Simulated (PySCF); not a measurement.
Molecule: SMILES C=C[CH+]CCl, [C₄H₆Cl]+.

Geometry:
```csv
atom,x (Å),y (Å),z (Å)
C1,2.153,0.358,0.401
C2,0.910,-0.202,0.373
C3,-0.207,0.612,0.114
C4,-1.589,0.124,0.044
Cl5,-1.844,0.638,1.753
H6,2.297,1.437,0.280
H7,3.050,-0.256,0.531
H8,0.774,-1.280,0.505
H9,-0.056,1.690,-0.033
H10,-2.264,0.689,-0.611
H11,-1.716,-0.961,-0.042
```

Total charge +1.

Geometry PBE0-D3(BJ)/def2-SVP throughout; GIAO in PySCF 2.14, gas phase, one conformer, non-relativistic; equivalent atoms averaged; basis pcSseg-2.

For orientation, LC-wPBE gives these shifts δ (against TMS, HCl at the same level): C1 229.1, C3 217.2, C2 148.2, C4 51.7, Cl5 145.8, H9 9.15, H6 9.34, H8 7.74, H10/H11 4.89 ppm.

A run gave: C1 210.3, C3 190.3, C2 142.8, C4 53.6, Cl5 221.2, H9 8.49, H6 8.94, H8 7.60, H10/H11 4.94 ppm (shifts δ (against TMS, HCl at the same level)).

Problem. Which functional was used in that run?
A. B97-2
B. KT2
C. PBE0
D. B3LYP

Solution. A. C3 tells them apart best: B97-2 gives 190.3, KT2 gives 172.6, B3LYP gives 194.4, PBE0 gives 195.4 ppm.

Timing: 5 timed runs behind this (inputs of 11 atoms) needed 24 to 76 s of wall time each (median 27 s), on one thread (processor not recorded). Among them: B97-2/pcSseg-2 NMR shielding, 24 s; LC-wPBE/pcSseg-2 NMR shielding, 76 s. Each time covers all that its run computed.
